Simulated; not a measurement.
Reaction: ClF (SMILES FCl) → ClF+ (parent SMILES FCl, doublet) + e-
Each species at its own B3LYP-D3(BJ)/def2-TZVP minimum.

Total energies in hartree. Open shells are spin-unrestricted; no spin-orbit coupling. Cores are frozen in correlated methods. No relativity.

| species | HF/cc-pV(T+d)Z | CCSD(T)/cc-pV(T+d)Z | HF/cc-pV(Q+d)Z | CCSD(T)/cc-pV(Q+d)Z | CCSDT(Q)/cc-pV(T+d)Z |
|---|---|---|---|---|---|
| 1: ClF (SMILES FCl) | -558.90189 | -559.38308 | -558.91542 | -559.44007 | -559.38460 |
| 2: ClF+ (parent SMILES FCl, doublet) | -558.47162 | -558.92587 | -558.48573 | -558.97723 | -558.92811 |

Problem. Work out the adiabatic ionisation energy (0 K, harmonic B3LYP-D3(BJ) zero-point energies) in eV: take Hartree-Fock from cc-pV(Q+d)Z, extrapolate the CCSD(T) correlation energy as X^-3 (X = 3, 4), and add CCSDT(Q) - CCSD(T) in cc-pV(T+d)Z. The further terms named in the bracket sum to +0.00035 hartree. 1 hartree = 27.211 eV.

Solution. 
Species 1: correlation (64·(-0.52465) - 27·(-0.48119))/37 = -0.55636; step -0.00152; E1 = -558.91542 + (-0.55636) + (-0.00152) = -559.47330
Species 2: correlation (64·(-0.49150) - 27·(-0.45425))/37 = -0.51868; step -0.00224; E2 = -558.48573 + (-0.51868) + (-0.00224) = -559.00665
-1·E1 +1·E2 +0.00035 = 0.46700 hartree = 12.71 eV. Measured: 12.66 eV (CCCBDB table in ASE). The composite differs from it by +0.05 eV; core, relativistic and spin-orbit terms are not in it.
